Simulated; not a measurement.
`CC1=CC=C1` + HCl → `ClC1=CC=C1` + CH₄ at 298.15 K and 1 bar (substitution at a C–C bond).

Program: an electronic-structure code. Geometries: PBE0-D4/def2-TZVP. ΔE: electronic, gas phase. CCSD(T)/CBS is the MP2 limit (def2-TZVPP, def2-QZVPP) plus CCSD(T) − MP2 in def2-TZVPP, frozen cores. This one scheme is used for every species.

| species | CCSD(T)/CBS energy (Eh) | H − E (kJ/mol) | S (J/(mol·K)) |
| --- | --- | --- | --- |
| `CC1=CC=C1` | -193.73925 | 251.0 | 297.5 |
| HCl | -460.38127 | 26.6 | 186.8 |
| `ClC1=CC=C1` | -613.64986 | 153.3 | 296.6 |
| CH₄ | -40.46206 | 127.4 | 186.2 |

H − E and S are ideal-gas, rigid-rotor, harmonic terms from PBE0-D4/def2-TZVP. 1 Eh = 2625.50 kJ/mol, R = 8.31446 J/(mol·K).

Q: By hand: ΔE, ΔH, ΔS and ΔG.

A: ΔE = (-613.64986) + (-40.46206) − (-193.73925) − (-460.38127) = 0.00860 Eh = 22.6 kJ/mol. Δ(H − E) = 153.3 + 127.4 − 251.0 − 26.6 = 3.1, so ΔH = 25.7 kJ/mol. ΔS = 296.6 + 186.2 − 297.5 − 186.8 = -1.5 J/(mol·K). ΔG = 25.7 − 298.15 × (-1.5)/1000 = 26.1 kJ/mol.

Q: By hand: the equilibrium constant, and the temperature at which ΔG would vanish if ΔH and ΔS stayed fixed.

A: log₁₀ K = −ΔG/(RT ln 10) = -4.6. ΔH and −TΔS have one sign here, so there is no such temperature.

The number of gas molecules stays the same, so ΔS is small and ΔH decides. A doubt of 5 kJ/mol in ΔE shifts log₁₀ K by 0.9 here. These are equilibria of isolated gas molecules and say nothing of rates. Largest T1 diagnostic: 0.012 (customary marks: 0.02 for closed shells, 0.045 for open ones).

ΔS is within the doubt of such terms, so its sign, and with it that verdict, could turn.

Wall times of runs on species here (2 to 11 atoms): PBE0-D4/def2-TZVPP single point (4 runs), 0.2 to 4.1 s each; PBE0-D4/def2-TZVP relaxation (4 runs), 0.65 to 32 s each; MP2/def2-QZVPP single point (2 runs), 21 to 43 s each; PBE0-D4/def2-TZVP vibrational analysis (4 runs), 1.5 s to 3.8 min each. They ran on 2 threads of Arm Neoverse V1 or Arm Neoverse V2 (where recorded). Some hosts were shared with other jobs. The program was a development build.
